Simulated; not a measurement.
# Relaxing curium (dhcp)

Level of theory: DFT, PBE, plane waves (420 eV) with PAW, scalar-relativistic.

k-point mesh 10×10×3, Fermi-Dirac smearing 0.05 eV, starting moments 7.00 ×4 μB. The volume is held at 106.0 % of the element's usual volume; shape and atoms relax.

Starting structure:

```
CELL_PARAMETERS angstrom
3.55615 0.00000 0.00000
-1.77808 3.07972 0.00000
0.00000 0.00000 11.61439
ATOMIC_POSITIONS crystal
Cm 0.00000 0.00000 0.00000
Cm 0.00000 0.00000 0.50000
Cm 0.33333 0.66667 0.25000
Cm 0.66667 0.33333 0.75000
```

Question: What cell and pressure does it end with?

Answer: P6_3/mmc (spin ignored) with a = 3.568 Å, c = 11.538 Å (c/a = 3.234), at -1.1 GPa.

Question: How much energy does the relaxation gain?

Answer: 0.4 meV per atom.

Question: Which magnetic state does it end in?

Answer: ferromagnetic, net 7.00 μB per atom; moments 6.84 ×2, 6.83 ×2 μB.

With an open f shell the SCF can settle in more than one state.

Timing: the PBE relaxation behind this (4 atoms in its input) took 17 s (wall time) on 4 threads (processor not recorded). The program was a development build.
